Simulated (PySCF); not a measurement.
PySCF input file for NaCl, SMILES [Na][Cl], CAM-B3LYP/def2-TZVPD. Geometry: B3LYP-D3(BJ)/def2-TZVPD.

```python
import numpy as np
from pyscf import gto, scf, dft, lo
from pyscf.data import radii
from pyscf.prop.polarizability import rks as pol

mol = gto.M(
    atom='''
    Na    0.00000000    0.00000000   -1.43807721
    Cl    0.00000000    0.00000000    0.93052055
    ''',
    basis='def2-TZVPD',
    charge=0,
    spin=0,
    symmetry=True,
    symmetry_subgroup='C2v',
    max_memory=1600,
    verbose=4,
)
mf = dft.RKS(mol, xc='cam-b3lyp').density_fit(auxbasis='def2-universal-jkfit')
mf.grids.level = 3
mf.conv_tol = 1e-10
mf.max_cycle = 100
mf.kernel()
mf.analyze()

# [left out here: the lines that compute and print the populations, bond orders and multipoles]
```

It prints:

```
PySCF version 2.14.0

[INPUT] verbose = 4
[INPUT] num. atoms = 2
[INPUT] num. electrons = 28
[INPUT] charge = 0
[INPUT] spin (= nelec alpha-beta = 2S) = 0
[INPUT] symmetry True subgroup C2v
[INPUT] Mole.unit = angstrom
[INPUT] Symbol           X                Y                Z      unit          X                Y                Z       unit  Magmom
[INPUT]  1 Na     0.000000000000   0.000000000000  -1.438077210000 AA    0.000000000000   0.000000000000  -2.717572072879 Bohr   0.0
[INPUT]  2 Cl     0.000000000000   0.000000000000   0.930520550000 AA    0.000000000000   0.000000000000   1.758428992780 Bohr   0.0

nuclear repulsion = 41.7783636011038
point group symmetry = Coov, use subgroup C2v
symmetry origin: [0.00000000e+00 0.00000000e+00 2.69960866e-09]
symmetry axis x: [1. 0. 0.]
symmetry axis y: [0. 1. 0.]
symmetry axis z: [0. 0. 1.]
num. orbitals of irrep A1 = 36
num. orbitals of irrep A2 = 7
num. orbitals of irrep B1 = 19
num. orbitals of irrep B2 = 19
number of shells = 29
number of NR pGTOs = 128
number of NR cGTOs = 81
basis = def2-TZVPD
ecp = {}


[settings echo left out]
init E= -622.398994425965
HOMO (B2) = -0.419600865431962  LUMO (A1) = -0.0782835210100892  gap/eV = 9.28772
cycle= 1 E= -622.537995303772  delta_E= -0.139  |g|= 0.368  |ddm|= 0.829
HOMO (B2) = -0.195580064284531  LUMO (A1) = -0.0518469647116753  gap/eV = 3.91118
cycle= 2 E= -622.549228380439  delta_E= -0.0112  |g|= 0.394  |ddm|= 0.775
HOMO (B2) = -0.282709469999272  LUMO (A1) = -0.0494333295256233  gap/eV = 6.34777
cycle= 3 E= -622.583569074289  delta_E= -0.0343  |g|= 0.0228  |ddm|= 0.326
HOMO (B2) = -0.290406672348825  LUMO (A1) = -0.048107277521666  gap/eV = 6.59330
cycle= 4 E= -622.583663028542  delta_E= -9.4e-05  |g|= 0.0031  |ddm|= 0.0205
HOMO (B1) = -0.291563306021912  LUMO (A1) = -0.0475613633754257  gap/eV = 6.63963
cycle= 5 E= -622.583665907648  delta_E= -2.88e-06  |g|= 0.00128  |ddm|= 0.00534
HOMO (B1) = -0.291539520245543  LUMO (A1) = -0.0475150392835779  gap/eV = 6.64024
cycle= 6 E= -622.583666238626  delta_E= -3.31e-07  |g|= 0.000151  |ddm|= 0.000955
HOMO (B1) = -0.291546195072522  LUMO (A1) = -0.0474833718920031  gap/eV = 6.64129
cycle= 7 E= -622.583666270667  delta_E= -3.2e-08  |g|= 3.61e-05  |ddm|= 0.00051
HOMO (B2) = -0.291533683109513  LUMO (A1) = -0.0474804523500474  gap/eV = 6.64103
cycle= 8 E= -622.583666272693  delta_E= -2.03e-09  |g|= 8.53e-06  |ddm|= 0.000136
HOMO (B2) = -0.291533417145954  LUMO (A1) = -0.0474813580115985  gap/eV = 6.64099
cycle= 9 E= -622.583666272734  delta_E= -4.08e-11  |g|= 2.9e-06  |ddm|= 1.7e-05
HOMO (B1) = -0.291533111177419  LUMO (A1) = -0.0474813986627503  gap/eV = 6.64099
Extra cycle  E= -622.583666272737  delta_E= -3.52e-12  |g|= 1.51e-06  |ddm|= 5.37e-06
converged SCF energy = -622.583666272737
**** SCF Summaries ****
Total Energy =                        -622.583666272737446
Nuclear Repulsion Energy =              41.778363601103798
One-electron Energy =                 -948.693256404031445
Two-electron Energy =                  284.331226530190179
Two-electron Coulomb Energy =          327.106301531481677
DFT Exchange-Correlation Energy =      -42.775075001291469
HOMO-LUMO gap [eV] =                     6.640985358078707
Wave-function symmetry = A1
occupancy for each irrep:     A1   A2   B1   B2
                               8    0    3    3
**** MO energy ****
MO #1 (A1 #1), energy= -101.471814197906 occ= 2
MO #2 (A1 #2), energy= -38.5935555623392 occ= 2
MO #3 (A1 #3), energy= -9.40559593016414 occ= 2
MO #4 (A1 #4), energy= -7.16304673076225 occ= 2
MO #5 (B1 #1), energy= -7.16206403717831 occ= 2
MO #6 (B2 #1), energy= -7.16206403717829 occ= 2
MO #7 (A1 #5), energy= -2.33423442806849 occ= 2
MO #8 (B1 #2), energy= -1.26436380057329 occ= 2
MO #9 (B2 #2), energy= -1.2643638005733 occ= 2
MO #10 (A1 #6), energy= -1.26276215989652 occ= 2
MO #11 (A1 #7), energy= -0.76774252579704 occ= 2
MO #12 (A1 #8), energy= -0.308421047666304 occ= 2
MO #13 (B1 #3), energy= -0.291533111177419 occ= 2
MO #14 (B2 #3), energy= -0.29153311117742 occ= 2
MO #15 (A1 #9), energy= -0.0474813986627503 occ= 0
MO #16 (B1 #4), energy= 0.00707533296016472 occ= 0
MO #17 (B2 #4), energy= 0.00707533296016472 occ= 0
MO #18 (A1 #10), energy= 0.0149164473905756 occ= 0
MO #19 (A1 #11), energy= 0.0473426244920283 occ= 0
MO #20 (B1 #5), energy= 0.0482149025421297 occ= 0
MO #21 (B2 #5), energy= 0.0482149025421279 occ= 0
MO #22 (A1 #12), energy= 0.079820043710221 occ= 0
MO #23 (A1 #13), energy= 0.106213809699611 occ= 0
MO #24 (B1 #6), energy= 0.118857752714669 occ= 0
MO #25 (B2 #6), energy= 0.118857752714673 occ= 0
MO #26 (B1 #7), energy= 0.195878325101869 occ= 0
MO #27 (B2 #7), energy= 0.195878325101868 occ= 0
MO #28 (A1 #14), energy= 0.205904691303423 occ= 0
MO #29 (A2 #1), energy= 0.205904938502329 occ= 0
MO #30 (A1 #15), energy= 0.214344017180974 occ= 0
MO #31 (B1 #8), energy= 0.251176444842372 occ= 0
MO #32 (B2 #8), energy= 0.25117644484237 occ= 0
MO #33 (A1 #16), energy= 0.254181175829729 occ= 0
MO #34 (A1 #17), energy= 0.30597859698194 occ= 0
MO #35 (A2 #2), energy= 0.305978849391735 occ= 0
MO #36 (A1 #18), energy= 0.330051206126688 occ= 0
MO #37 (B1 #9), energy= 0.40187080340622 occ= 0
MO #38 (B2 #9), energy= 0.401870803406222 occ= 0
MO #39 (A1 #19), energy= 0.416288103455791 occ= 0
MO #40 (B1 #10), energy= 0.627897218361431 occ= 0
MO #41 (B2 #10), energy= 0.627897218361431 occ= 0
MO #42 (A1 #20), energy= 0.713691945801827 occ= 0
MO #43 (A1 #21), energy= 0.742083996743514 occ= 0
MO #44 (A2 #3), energy= 0.742085072344732 occ= 0
MO #45 (B1 #11), energy= 0.746706353056993 occ= 0
MO #46 (B2 #11), energy= 0.746706353056993 occ= 0
MO #47 (A1 #22), energy= 0.792105590251005 occ= 0
MO #48 (A1 #23), energy= 1.04130671860203 occ= 0
MO #49 (A2 #4), energy= 1.05616926550533 occ= 0
MO #50 (A1 #24), energy= 1.05616975219867 occ= 0
MO #51 (B1 #12), energy= 1.0796479121979 occ= 0
MO #52 (B2 #12), energy= 1.07964791219791 occ= 0
MO #53 (A1 #25), energy= 1.16462281837158 occ= 0
MO #54 (B1 #13), energy= 1.24650111907485 occ= 0
MO #55 (B2 #13), energy= 1.24650111907484 occ= 0
MO #56 (A1 #26), energy= 1.31276614139439 occ= 0
MO #57 (A1 #27), energy= 2.06165072312976 occ= 0
MO #58 (A2 #5), energy= 2.06166220920806 occ= 0
MO #59 (B1 #14), energy= 2.09118607875062 occ= 0
MO #60 (B2 #14), energy= 2.09118607875062 occ= 0
MO #61 (A1 #28), energy= 2.1633678420149 occ= 0
MO #62 (A1 #29), energy= 2.25952293576749 occ= 0
MO #63 (A2 #6), energy= 2.25952325366242 occ= 0
MO #64 (B1 #15), energy= 2.26319387815874 occ= 0
MO #65 (B2 #15), energy= 2.26319387815874 occ= 0
MO #66 (B1 #16), energy= 2.28402278376089 occ= 0
MO #67 (B2 #16), energy= 2.28402278376089 occ= 0
MO #68 (A1 #30), energy= 2.38188511262278 occ= 0
MO #69 (B1 #17), energy= 2.47163858113574 occ= 0
MO #70 (B2 #17), energy= 2.47163858113576 occ= 0
MO #71 (A1 #31), energy= 2.63855496211759 occ= 0
MO #72 (A1 #32), energy= 3.69752345580195 occ= 0
MO #73 (A1 #33), energy= 5.71190103728783 occ= 0
MO #74 (A2 #7), energy= 5.71190214330591 occ= 0
MO #75 (B1 #18), energy= 5.7335948863513 occ= 0
MO #76 (B2 #18), energy= 5.73359488635131 occ= 0
MO #77 (A1 #34), energy= 5.80099204053033 occ= 0
MO #78 (B1 #19), energy= 10.9265412487168 occ= 0
MO #79 (B2 #19), energy= 10.9265412487168 occ= 0
MO #80 (A1 #35), energy= 11.0705034558036 occ= 0
MO #81 (A1 #36), energy= 24.968097533152 occ= 0
 ** Mulliken pop on meta-lowdin orthogonal AOs  **
 ** Mulliken pop  **
pop of  0 Na 1s           1.99998
pop of  0 Na 2s           1.99943
pop of  0 Na 3s           0.13846
pop of  0 Na 4s           0.00150
pop of  0 Na 5s           0.00217
pop of  0 Na 2px          1.99960
pop of  0 Na 2py          1.99960
pop of  0 Na 2pz          1.99948
pop of  0 Na 3px          0.00436
pop of  0 Na 3py          0.00436
pop of  0 Na 3pz          0.00143
pop of  0 Na 4px          0.00036
pop of  0 Na 4py          0.00036
pop of  0 Na 4pz          0.00103
pop of  0 Na 5px          0.00149
pop of  0 Na 5py          0.00149
pop of  0 Na 5pz          0.00059
pop of  0 Na 6px          0.00002
pop of  0 Na 6py          0.00002
pop of  0 Na 6pz          0.00009
pop of  0 Na 3dxy         0.00000
pop of  0 Na 3dyz         0.00243
pop of  0 Na 3dz^2        0.00011
pop of  0 Na 3dxz         0.00243
pop of  0 Na 3dx2-y2      0.00000
pop of  0 Na 4dxy         0.00000
pop of  0 Na 4dyz         0.00028
pop of  0 Na 4dz^2        0.00042
pop of  0 Na 4dxz         0.00028
pop of  0 Na 4dx2-y2      0.00000
pop of  0 Na 5dxy         0.00000
pop of  0 Na 5dyz         0.00003
pop of  0 Na 5dz^2        0.00055
pop of  0 Na 5dxz         0.00003
pop of  0 Na 5dx2-y2      0.00000
pop of  1 Cl 1s           1.99999
pop of  1 Cl 2s           1.99969
pop of  1 Cl 3s           1.94717
pop of  1 Cl 4s           0.00118
pop of  1 Cl 5s           0.00028
pop of  1 Cl 6s           0.00011
pop of  1 Cl 2px          1.99991
pop of  1 Cl 2py          1.99991
pop of  1 Cl 2pz          1.99991
pop of  1 Cl 3px          1.97981
pop of  1 Cl 3py          1.97981
pop of  1 Cl 3pz          1.89754
pop of  1 Cl 4px          0.00812
pop of  1 Cl 4py          0.00812
pop of  1 Cl 4pz          0.00374
pop of  1 Cl 5px          0.00065
pop of  1 Cl 5py          0.00065
pop of  1 Cl 5pz          0.00021
pop of  1 Cl 6px          0.00005
pop of  1 Cl 6py          0.00005
pop of  1 Cl 6pz          0.00061
pop of  1 Cl 7px          0.00001
pop of  1 Cl 7py          0.00001
pop of  1 Cl 7pz          0.00009
pop of  1 Cl 3dxy         0.00000
pop of  1 Cl 3dyz         0.00164
pop of  1 Cl 3dz^2        0.00322
pop of  1 Cl 3dxz         0.00164
pop of  1 Cl 3dx2-y2      0.00000
pop of  1 Cl 4dxy         0.00000
pop of  1 Cl 4dyz         0.00084
pop of  1 Cl 4dz^2        0.00089
pop of  1 Cl 4dxz         0.00084
pop of  1 Cl 4dx2-y2      0.00000
pop of  1 Cl 5dxy         0.00000
pop of  1 Cl 5dyz         0.00035
pop of  1 Cl 5dz^2        0.00009
pop of  1 Cl 5dxz         0.00035
pop of  1 Cl 5dx2-y2      0.00000
pop of  1 Cl 4f-3         0.00000
pop of  1 Cl 4f-2         0.00000
pop of  1 Cl 4f-1         0.00004
pop of  1 Cl 4f+0         0.00006
pop of  1 Cl 4f+1         0.00004
pop of  1 Cl 4f+2         0.00000
pop of  1 Cl 4f+3         0.00000
 [note: PySCF takes these on meta-Lowdin orbitals]
 ** Mulliken atomic charges  **
charge of    0Na =      0.83763
charge of    1Cl =     -0.83763
Dipole moment(X, Y, Z, Debye):  0.00000,  0.00000, -8.86742
Mulliken charges [ 0.8223 -0.8223] spin [0. 0.]
lowdin charges [ 0.4564 -0.4564] spin [0. 0.]
meta_lowdin charges [ 0.8376 -0.8376] spin [0. 0.]
IAO charges [ 0.8535 -0.8535] spin [0. 0.]
bond order Na1-Cl2: Mayer 0.356, Wiberg (Lowdin) 1.209
dipole / D [ 0.      0.     -8.8674] traceless quadrupole (Buckingham) / D A [[-4.3271  0.      0.    ]
 [ 0.     -4.3271  0.    ]
 [ 0.      0.      8.6543]]
ESP charges [ 0.7572 -0.7572]
Isotropic polarizability 31.2626542219
Polarizability anisotropy 7.01281873992
```

The run converged.

Cost: roughly 6 core-seconds.
